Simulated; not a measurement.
`C1OCOCO1` at its PBE0-D4/def2-TZVP geometry, where that method's forces vanish. Total charge 0; spin multiplicity 1.

```xyz
12

C    -0.9772   -0.4966   -0.7200
O     0.3788   -0.5355   -1.0834
C     1.1858   -0.6212    0.0554
O     1.1044    0.5618    0.8116
C    -0.1741    1.1351    0.6897
O    -1.1454    0.1437    0.5186
H    -1.4934    0.0396   -1.5256
H    -1.3929   -1.5046   -0.6007
H     0.8845   -1.4810    0.6719
H     2.2171   -0.7376   -0.2762
H    -0.1910    1.8351   -0.1588
H    -0.3965    1.6613    1.6175
```

(1) What forces (eV/Å) does B3LYP-D4/def2-TZVPP give on these atoms in the Gaussian-basis code of the program? (An estimate is asked.)

## Answers

(1) The calculation gave: 
```
C1  -0.424 -0.215 -0.311
O2   0.101 -0.037 -0.294
C3   0.435 -0.380  0.065
O4   0.231  0.118  0.170
C5  -0.113  0.543  0.172
O6  -0.250 -0.039  0.184
H7   0.019 -0.042  0.046
H8   0.017  0.060 -0.020
H9   0.037  0.043 -0.040
H10 -0.064 -0.008  0.033
H11 -0.004 -0.027  0.064
H12  0.015 -0.017 -0.069
```

B3LYP here is the variant with VWN-RPA as its local correlation; programs differ in this.

Wall-clock times of runs on this molecule (12 atoms): PBE0-D4/def2-TZVPP single point, 4.2 s on 2 threads; B3LYP-D4/def2-TZVPP single point, 7 s on 2 threads; PBE0-D4/def2-TZVP relaxation, 8.5 s on one NVIDIA H100 GPU, with 2 threads. The processor was AMD EPYC 7R13. The hosts and some GPUs were shared with other jobs. The program was a development build.
